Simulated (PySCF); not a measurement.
## Unknown: peak-picked proton spectrum

Formula C$_{4}$H$_{7}$N. The spectrum was simulated from the full spin Hamiltonian at 400 MHz with 1.0 Hz Lorentzian lines, from shifts rounded to 0.01 ppm and J to 0.1 Hz, couplings under 1 Hz left out.

```
region  integral (H)    ppm     Hz  height
     1             3  2.360  944.0     100
     2             1  1.751  700.2       4
     2                1.737  694.8      12
     2                1.724  689.4      12
     2                1.710  684.0       5
     3             3  1.127  450.7      51
     3                1.113  445.3      49
```

¹³C{¹H} NMR (computed): δ 188.2, 32.8, 22.6, 15.7.

PySCF 2.14.0 with density-fitted response routines calculation with geometry: PBE0-D3(BJ)/def2-SVP, J couplings at B3LYP/pcJ-1 (spin–dipole term only in couplings to heteroatoms) and B3LYP/pcSseg-2 with gauge-including orbitals; single conformer, rapidly exchanging positions averaged, relativity neglected, isolated molecule.

Scale: TMS for ¹H, ¹³C (reference shieldings calculated alike).

Task: Analyse the multiplets.

Result: ¹H NMR (400 MHz, computed): δ 2.36 (s, 3H), 1.73 (q, J = 5.4 Hz, 1H), 1.12 (d, J = 5.4 Hz, 3H). These are first-order names from the parameters used; overlap and second-order distortion can hide them in the list.

Task: What is the compound?

Result: `C1(C)=N[C@H]1C`.

Structure with atom numbers: `[CH3:1][C:2]1=[N:3][C@H:4]1[CH3:5]`. Hydrogens are named by the atom that carries them.

- δ 2.36: H(C1), hydrogen on a methyl carbon.
- δ 1.73: H(C4), hydrogen on a three-membered-ring carbon, coupled to H(C5) (5.4 Hz).
- δ 1.12: H(C5), hydrogen on a methyl carbon, coupled to H(C4) (5.4 Hz).

This is the structure that produced the data.

Multiplet labels drop couplings under 1 Hz and merge nearly equal ones. Unscaled 3J(H,H) at this level run about 10 % above measured values. Shifts are as computed. Against solution values, carbons near 30 ppm lie about +3 ppm off and those near 130 ppm about +8 ppm. Of 1211 compounds with measured shifts, 218 miss one by over three times the rms of a fit or turn the order of signals round; such compounds aren't used in these exercises.

Wall-clock times with 12 atoms in the input: B3LYP/pcJ-1 indirect spin-spin coupling, 19 s; B3LYP/pcSseg-2 NMR shielding, 26 s. They ran on one thread (processor not recorded). Each time covers all that its run computed.
